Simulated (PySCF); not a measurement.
**What binds to K+, and how strongly**

Gas-phase complexes of K+ (charge +1), each in one structure from a short search with a few starts, optimised by PBE0-D3(BJ)/def2-SVPD; other ways of binding may lie lower. Energies in kcal/mol, wB97M-D3(BJ)/def2-TZVPD, counterpoise-corrected (PySCF): interaction is complex less parts frozen as they stand in it, binding adds what it costs to deform them. Contacts are written partner···K+; electrostatic, Pauli and orbital are terms of the uncorrected same energy, whose rest is dispersion or correlation.

Frequency runs check all these structures; these show no clear imaginary mode.

(1) Order these partners of K+ by binding energy, strongest first: formate, cyanate, fluoride, hydroxide, acetonitrile, dichloromethane, ammonia, acetylene, hydrosulfide.

Results:

(1) hydroxide (-138.4), fluoride (-135.2), formate (-126.0), hydrosulfide (-113.3), cyanate (-113.0), acetonitrile (-24.4), ammonia (-19.4), dichloromethane (-13.5), acetylene (-9.2).
```csv
partner,contact,distance (Å),binding,interaction,electrostatic,Pauli,orbital
hydroxide,O···K,2.24,-138.4,-138.4,-157.1,36.9,-18.3
fluoride,F···K,2.22,-135.2,-135.2,-165.1,45.7,-15.8
formate,O···K,2.53,-126.0,-126.6,-146.1,34.6,-14.9
hydrosulfide,S···K,2.85,-113.3,-113.3,-133.2,34.7,-14.4
cyanate,N···K,2.41,-113.0,-114.0,-129.8,30.8,-15.0
acetonitrile,N···K,2.65,-24.4,-24.4,-26.1,9.6,-7.6
ammonia,N···K,2.76,-19.4,-19.6,-23.2,9.7,-5.7
dichloromethane,Cl···K,3.18,-13.5,-13.5,-10.5,6.3,-8.5
acetylene,C···K,3.14,-9.2,-9.7,-8.7,4.9,-5.3
```

Time and hardware: 18 timed runs behind this (inputs of 2 to 7 atoms) needed 3 s to 4.1 min of wall time each (median 23 s), on one thread of various Arm Neoverse and Intel Xeon processors. The hosts were shared with other jobs.
